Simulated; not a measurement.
Input for the program: R-r2SCAN/def2-TZVPPD on C2H3N (SMILES CC#N) with ghost functions, monomers drawn apart or pushed together. Files ending in .json are basis or fitting sets from the Basis Set Exchange.

Input:
```yaml
crystal:
  periodic: [false, false, false]
  atoms:
    - {symbol: C, position_ang: [-0.48011868, -0.58541036, 4.94104259]}
    - {symbol: C, position_ang: [0.68797186, 0.23887773, 4.68619216]}
    - {symbol: N, position_ang: [1.60563164, 0.88903335, 4.44651955]}
    - {symbol: H, position_ang: [-1.19186038, -0.04772182, 5.56756600]}
    - {symbol: H, position_ang: [-0.95538737, -0.83337757, 3.99037256]}
    - {symbol: H, position_ang: [-0.18869343, -1.50651939, 5.44588483]}
basis:
  gaussian:
    orbitals: def2-TZVPPD.json
    ghost_atoms:
      - {symbol: C, position_ang: [0.33629930, 0.29153299, 0.28050844]}
      - {symbol: N, position_ang: [-0.60582657, -0.34621066, 0.13864775]}
      - {symbol: H, position_ang: [1.21049486, 0.88082344, 0.45005079]}
hamiltonian:
  xc: {name: r2SCAN}
scf: {lower_state_search: off}
```

Task: Predict the final total energy.

Result: -132.7245 hartree.
